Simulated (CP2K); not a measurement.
# UBLYP-D3(BJ)/DZVP-MOLOPT-SR-GTH (core potential) run of AlNH3 (SMILES [NH2][AlH]), part 2 of 2

CP2K 2026.2. Earlier steps stand in the parts before.

## Step 3: The distorted shape, same level

Contents of job.inp:

```
&FORCE_EVAL
  METHOD QUICKSTEP
  &DFT
    BASIS_SET_FILE_NAME BASIS_MOLOPT
    POTENTIAL_FILE_NAME GTH_POTENTIALS
    MULTIPLICITY 2
    UKS T
    &QS
      METHOD GPW
      EPS_DEFAULT 1.0E-10
    &END QS
    &MGRID
      CUTOFF 400
      REL_CUTOFF 50
      NGRIDS 4
    &END MGRID
    &POISSON
      PERIODIC NONE
      POISSON_SOLVER MULTIPOLE
    &END POISSON
    &SCF
      SCF_GUESS ATOMIC
      EPS_SCF 1.0E-05
      MAX_SCF 40
      &OT
        MINIMIZER DIIS
        PRECONDITIONER FULL_ALL
      &END OT
      &OUTER_SCF
        EPS_SCF 1.0E-05
        MAX_SCF 2
      &END OUTER_SCF
    &END SCF
    &XC
      &XC_FUNCTIONAL BLYP
      &END XC_FUNCTIONAL
      &VDW_POTENTIAL
        POTENTIAL_TYPE PAIR_POTENTIAL
        &PAIR_POTENTIAL
          TYPE DFTD3(BJ)
          PARAMETER_FILE_NAME dftd3.dat
          REFERENCE_FUNCTIONAL BLYP
          R_CUTOFF 15
        &END PAIR_POTENTIAL
      &END VDW_POTENTIAL
    &END XC
    &PRINT
      &MOMENTS
        PERIODIC F
        REFERENCE COM
        MAX_MOMENT 1
      &END MOMENTS
      &MO_CUBES
        NLUMO 2
        NHOMO -1
        WRITE_CUBE F
      &END MO_CUBES
      &HIRSHFELD OFF
      &END HIRSHFELD
    &END PRINT
  &END DFT
  &SUBSYS
    &CELL
      ABC 8.8 11.5 9
      PERIODIC NONE
    &END CELL
    &COORD
      SCALED T
      N    0.49661932   0.37723152   0.55994683
      Al   0.60493750   0.50720543   0.55391350
      H    0.52674432   0.30379674   0.61332461
      H    0.39506250   0.36662283   0.50966906
      H    0.47304807   0.69620326   0.38667539
    &END COORD
    &KIND N
      BASIS_SET DZVP-MOLOPT-SR-GTH-q5
      POTENTIAL GTH-BLYP-q5
    &END KIND
    &KIND Al
      BASIS_SET DZVP-MOLOPT-SR-GTH-q3
      POTENTIAL GTH-BLYP-q3
    &END KIND
    &KIND H
      BASIS_SET DZVP-MOLOPT-SR-GTH-q1
      POTENTIAL GTH-BLYP-q1
    &END KIND
  &END SUBSYS
&END FORCE_EVAL

&GLOBAL
  PROJECT_NAME job
  RUN_TYPE ENERGY
  PRINT_LEVEL MEDIUM
&END GLOBAL
```

Command:

```console
OMP_NUM_THREADS=1 cp2k.psmp -i job.inp > job.out 2>&1
```

The program printed:

```text
CP2K| version string:                                       CP2K version 2026.2
 CP2K| Input file name                                                   job.inp

 GLOBAL| Basis set file name                                        BASIS_MOLOPT
 GLOBAL| Potential file name                                      GTH_POTENTIALS
 GLOBAL| Coordinate file name                                      __STD_INPUT__
 GLOBAL| Method name                                                        CP2K
 GLOBAL| Project name                                                        job
 GLOBAL| Run type                                                         ENERGY
 GLOBAL| FFT library                                                       FFTW3
 GLOBAL| Diagonalization library                                       ScaLAPACK
 GLOBAL| Global print level                                               MEDIUM
 GLOBAL| Total number of message passing processes                             1
 GLOBAL| Number of threads for this process                                    1
 GLOBAL| CPU model name                     Intel(R) Xeon(R) Processor @ 2.70GHz

 CELL| Volume [angstrom^3]:                                           910.800000
 CELL| Vector a [angstrom]:       8.800     0.000     0.000   |a| =     8.800000
 CELL| Vector b [angstrom]:       0.000    11.500     0.000   |b| =    11.500000
 CELL| Vector c [angstrom]:       0.000     0.000     9.000   |c| =     9.000000
 CELL| Angle (b,c), alpha [degree]:                                    90.000000
 CELL| Angle (a,c), beta  [degree]:                                    90.000000
 CELL| Angle (a,b), gamma [degree]:                                    90.000000
 CELL| Numerically orthorhombic:                                             YES
 CELL| Periodicity                                                          NONE

 GENERATE|  Preliminary Number of Bonds generated:                             0
 GENERATE|  Achieved consistency in connectivity generation.

 PW_GRID| Information for grid number                                          1
 PW_GRID| Cutoff [a.u.]                                                     24.1
 PW_GRID| spherical cutoff:                                                   NO
 PW_GRID|   Bounds   1              0      49                Points:          50
 PW_GRID|   Bounds   2              0      49                Points:          50
 PW_GRID|   Bounds   3              0      49                Points:          50
 PW_GRID| Volume element (a.u.^3)  0.4917E-01     Volume (a.u.^3)      6146.3831
 PW_GRID| Grid span                                                    HALFSPACE

 DFT| Spin unrestricted (spin-polarized) Kohn-Sham calculation               UKS
 DFT| Multiplicity                                                             2
 DFT| Number of spin states                                                    2
 DFT| Charge                                                                   0
 DFT| Self-interaction correction (SIC)                                       NO
 DFT| Cutoffs: density                                              1.000000E-10
 DFT|          gradient                                             1.000000E-10
 DFT|          tau                                                  1.000000E-10
 DFT|          cutoff_smoothing_range                               0.000000E+00
 DFT| XC density smoothing                                                  NONE
 DFT| XC derivatives                                                          PW

 FUNCTIONAL| BECKE88:
 FUNCTIONAL| LYP:

 vdW POTENTIAL|                                                   Pair Potential
 vdW POTENTIAL|          DFT-D3 (Version 3.1)
 vdW POTENTIAL|          Potential Form: S. Grimme et al, JCP 132: 154104 (2010)
 vdW POTENTIAL|          BJ Damping: S. Grimme et al, JCC 32: 1456 (2011)
 vdW POTENTIAL|          Cutoff Radius [Bohr]:                             28.35
 vdW POTENTIAL|          s6 Scaling Factor:                               1.0000
 vdW POTENTIAL|          a1 Damping Factor:                               0.4298
 vdW POTENTIAL|          s8 Scaling Factor:                               2.6996
 vdW POTENTIAL|          a2 Damping Factor:                               4.2359
 vdW POTENTIAL|          Cutoff for CN calculation:                   0.1000E-05

 QS| Method:                                                                 GPW
 QS| Density plane wave grid type                        NON-SPHERICAL FULLSPACE
 QS| Number of grid levels:                                                    4
 QS| Density cutoff [a.u.]:                                                200.0
 QS| Multi grid cutoff [a.u.]: 1) grid level                               200.0
 QS|                           2) grid level                                66.7
 QS|                           3) grid level                                22.2
 QS|                           4) grid level                                 7.4
 QS| Grid level progression factor:                                          3.0
 QS| Relative density cutoff [a.u.]:                                        25.0
 QS| Interaction thresholds: eps_pgf_orb:                                1.0E-05
 QS|                         eps_filter_matrix:                          0.0E+00
 QS|                         eps_core_charge:                            1.0E-12
 QS|                         eps_rho_gspace:                             1.0E-10
 QS|                         eps_rho_rspace:                             1.0E-10
 QS|                         eps_gvg_rspace:                             1.0E-05
[... 167 lines left out ...]
  Step     Update method      Time    Convergence         Total energy    Change
[... 1 line left out ...]
  Decoupling Energy:                                               0.0000078786
[... 1 line left out ...]
  Decoupling Energy:                                               0.0001814897
[... 1 line left out ...]
  Decoupling Energy:                                               0.0005849005
[... 1 line left out ...]
  Decoupling Energy:                                               0.0002162846
[... 1 line left out ...]
  Decoupling Energy:                                               0.0001576231
[... 1 line left out ...]
  Decoupling Energy:                                               0.0001839989
[... 1 line left out ...]
  Decoupling Energy:                                               0.0001565246
[... 1 line left out ...]
  Decoupling Energy:                                               0.0001482133
[... 1 line left out ...]
  Decoupling Energy:                                               0.0001478588
[... 1 line left out ...]
  Decoupling Energy:                                               0.0001457030
[... 1 line left out ...]
  Decoupling Energy:                                               0.0001430788
    11 OT DIIS     0.15E+00    3.5     0.00014141       -13.6244043046 -1.98E-05
  Decoupling Energy:                                               0.0001424343
    12 OT DIIS     0.15E+00    3.5     0.00007356       -13.6244068531 -2.55E-06
  Decoupling Energy:                                               0.0001422799
    13 OT DIIS     0.15E+00    3.6     0.00003048       -13.6244075877 -7.35E-07
  Decoupling Energy:                                               0.0001423200
    14 OT DIIS     0.15E+00    3.6     0.00001689       -13.6244076848 -9.71E-08
  Decoupling Energy:                                               0.0001423184
    15 OT DIIS     0.15E+00    4.0     0.00000617       -13.6244077202 -3.54E-08

  *** SCF run converged in    15 steps ***

  Electronic density on regular grids:        -11.0000000000        0.0000000000
  Core density on regular grids:               10.9999999988       -0.0000000012
  Total charge density on r-space grids:       -0.0000000012
  Total charge density g-space grids:          -0.0000000012

  Overlap energy of the core charge distribution:               0.00000020181541
  Self energy of the core charge distribution:                -34.80472209864786
  Core Hamiltonian energy:                                     10.11195315190681
  Hartree energy:                                              15.35805300896008
  Exchange-correlation energy:                                 -4.28350675191247
  Dispersion energy:                                           -0.00618523231893

  Total energy:                                               -13.62440772019696

  outer SCF iter =    1 RMS gradient =   0.62E-05 energy =        -13.6244077202
  outer SCF loop converged in   1 iterations or   15 steps

  Integrated spin density:                                          1.0000000000
  Integrated absolute spin density:                                 1.2692141879
  Ideal and single determinant S**2 :                    0.750000       0.792500

 !-----------------------------------------------------------------------------!
                     Mulliken Population Analysis

 #  Atom  Element  Kind  Atomic population (alpha,beta) Net charge  Spin moment
       1     N        1         2.668254     2.666972    -0.335226     0.001282
       2     Al       2         1.583929     1.362048     0.054023     0.221882
       3     H        3         0.451584     0.455458     0.092958    -0.003873
       4     H        3         0.455622     0.450601     0.093777     0.005022
       5     H        3         0.840610     0.064922     0.094468     0.775688
 # Total charge and spin        6.000000     5.000000    -0.000000     1.000000

 !-----------------------------------------------------------------------------!

 ELECTRIC/MAGNETIC MOMENTS
  Reference Point [Bohr]              9.32667127     10.04646205      9.39412791
  Charges
    Electronic=    -11.00000000    Core=    11.00000000    Total=    -0.00000000
  Dipoles are based on the traditional operator.
  Dipole moment [Debye]
    X= -0.7125883E+00 Y= -0.7530995E+00 Z= -0.9125729E-01  Total=      1.0408020

  Eigenvalues of the occupied subspace spin            1
 ---------------------------------------------
      -0.73778768     -0.41874914     -0.36560516     -0.22702521
      -0.21341471     -0.17003662
 Fermi Energy [eV] :   -4.626932

  Eigenvalues of the occupied subspace spin            2
 ---------------------------------------------
      -0.73742039     -0.41843673     -0.36392240     -0.21317171
      -0.18794563
 Fermi Energy [eV] :   -5.114261

  Using OT eigensolver for additional unoccupied orbitals spin            1
  Lowest Eigenvalues of the unoccupied subspace spin            1
 -----------------------------------------------------
 OT| Eigensolver reached convergence in 137 iterations
      -0.03514807     -0.03152344

  Using OT eigensolver for additional unoccupied orbitals spin            2
  Lowest Eigenvalues of the unoccupied subspace spin            2
 -----------------------------------------------------
 OT| Eigensolver reached convergence in 169 iterations
      -0.08875577     -0.03082614

 HOMO - LUMO gap [eV] :    3.670504
 HOMO - LUMO gap [eV] :    2.699093

 ENERGY| Total FORCE_EVAL ( QS ) energy [hartree]            -13.624407720196963

 MEMORY| Estimated peak process memory [MiB]                                1090

 -------------------------------------------------------------------------------
 ----                             MULTIGRID INFO                            ----
 -------------------------------------------------------------------------------
 count for grid        1:           6331          cutoff [a.u.]          200.00
 count for grid        2:           4440          cutoff [a.u.]           66.67
 count for grid        3:           3404          cutoff [a.u.]           22.22
 count for grid        4:            775          cutoff [a.u.]            7.41
 total gridlevel count  :          14950

 -------------------------------------------------------------------------------
 -                                                                             -
 -                                T I M I N G                                  -
 -                                                                             -
 -------------------------------------------------------------------------------
 SUBROUTINE                       CALLS  ASD         SELF TIME        TOTAL TIME
                                MAXIMUM       AVERAGE  MAXIMUM  AVERAGE  MAXIMUM
 CP2K                                 1  1.0    0.038    0.038   57.059   57.059
 qs_energies                          1  2.0    0.000    0.000   56.389   56.389
 scf_env_do_scf                       1  3.0    0.000    0.000   53.965   53.965
 scf_env_do_scf_inner_loop           15  4.0    0.002    0.002   50.549   50.549
 qs_ks_update_qs_env                 16  5.0    0.000    0.000   45.600   45.600
 rebuild_ks_matrix                   15  6.0    0.000    0.000   45.598   45.598
 qs_ks_build_kohn_sham_matrix        15  7.0    0.005    0.005   45.598   45.598
 qs_vxc_create                       15  8.0    0.001    0.001   36.249   36.249
 xc_vxc_pw_create                    15  9.0    1.139    1.139   36.249   36.249
 fft_wrap_pw1pw2                    506 10.3    0.018    0.018   33.250   33.250
 fft_wrap_pw1pw2_200                320 11.9    0.808    0.808   32.472   32.472
 xc_pw_derive                       180 11.0    0.006    0.006   22.767   22.767
 xc_rho_set_and_dset_create          15 10.0    2.105    2.105   18.708   18.708
 xc_pw_divergence                    30 10.0    0.003    0.003   15.471   15.471
 fft3d_s                            507 12.3   15.131   15.131   15.154   15.154
 -------------------------------------------------------------------------------

 -------------------------------------------------------------------------------
```

It took 58 s on 1 thread of Intel Xeon at 2.70GHz, shared host; peak memory 1.1 GiB.

## Step 4: Summary of results

The summary covers parts 1 to 2.

At UBLYP-D3(BJ)/DZVP-MOLOPT-SR-GTH (core potential):

```
                                                          quantity          value
                                         first shape: total energy   -13.71131 Eh
                                        first shape: dipole moment         0.85 D
                   first shape: HOMO energy (highest over α and β)       -4.19 eV
                    first shape: LUMO energy (lowest over α and β)       -2.26 eV
                                    first shape: dispersion energy  -13.31 kJ/mol
                                                 first shape: ⟨S²⟩          0.753
                                     distorted shape: total energy   -13.62441 Eh
                                    distorted shape: dipole moment         1.04 D
               distorted shape: HOMO energy (highest over α and β)       -4.63 eV
                distorted shape: LUMO energy (lowest over α and β)       -2.42 eV
                                distorted shape: dispersion energy  -16.24 kJ/mol
                                             distorted shape: ⟨S²⟩          0.792
energy change with the Al2–H5 bond stretched from 1.604 to 2.887 Å       2.365 eV
```

In words: With the Al2–H5 bond stretched from 1.604 to 2.887 Å the energy rises by 2.36 eV (228 kJ/mol). The first shape isn't relaxed at this level, so the change isn't measured from a minimum.
